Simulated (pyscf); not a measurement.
Li–NH₂ + H₃C–NH–CH₃ → Li–N(CH₃)–CH₃ + NH₃, a four-centre exchange (singlet surface; Li–N, H–N broken, Li–N, H–N formed). PySCF, gas phase, ωB97X-D3(BJ)/def2-SVP geometries. Energies in eV from the separated reactants.

Small-basis levels: PySCF, no dispersion term, spherical d functions. AM1 to PM7: differences of heats of formation from MOPAC, which are fitted to 298 K values and so differ in kind from electronic energies by zero-point and thermal terms. GFN2-xTB: tblite. Cost: rough CPU time at the saddle relative to B3LYP/6-31G*, from one job on a shared machine.

```csv
level,barrier,reaction energy,cost
HF/STO-3G,-0.68,+0.03,0.02
B3LYP/STO-3G,-1.39,+0.06,0.4
B3LYP/6-31G*,-0.63,+0.09,1
M06-2X/6-31G*,-0.77,+0.04,2
B3LYP/6-311+G**,-0.41,+0.13,1
GFN2-xTB,-0.12,+0.16,–
AM1,0.24,+0.12,–
PM6,0.08,-0.26,–
PM7,0.05,-0.42,–
ωB97M-D3(BJ)/def2-TZVP,-0.52,+0.10,–
```

Against the last row the barrier runs from -0.88 (B3LYP/STO-3G) to +0.76 eV (AM1). ωB97M-D3(BJ)/def2-TZVP has limits of its own. On the reactant side the descent ends in an adduct with a Li–N, H–Li contact, 0.93 eV under the separated species and 0.35 eV under the saddle at ωB97X-D3(BJ)/def2-TZVP. On the product side the descent ends in an adduct with a Li–N, H–Li contact, 0.92 eV under the separated species and 0.26 eV under the saddle at ωB97X-D3(BJ)/def2-TZVP. At ωB97M-D3(BJ) the saddle lies under the separated reactants, which points to a path from their complex (located at ωB97X-D3(BJ) alone). At ωB97M-D3(BJ) the saddle lies under the separated products, which points to a path from their complex (located at ωB97X-D3(BJ) alone), and parting the products costs more than the saddle. What is counted as formed (Li–N) is already present as a longer contact in the reactant adduct; forming that adduct is a step of its own. What is counted as broken (Li–N) persists as a longer contact in the product adduct; parting that adduct is a step of its own. H₃C–NH–CH₃ lies 0.34 eV over its isomer H₃C–CH₂–NH₂ (electronic energy, ωB97M-D3(BJ)/def2-TZVP). This is the saddle that the search found; another between the same sides may lie lower.
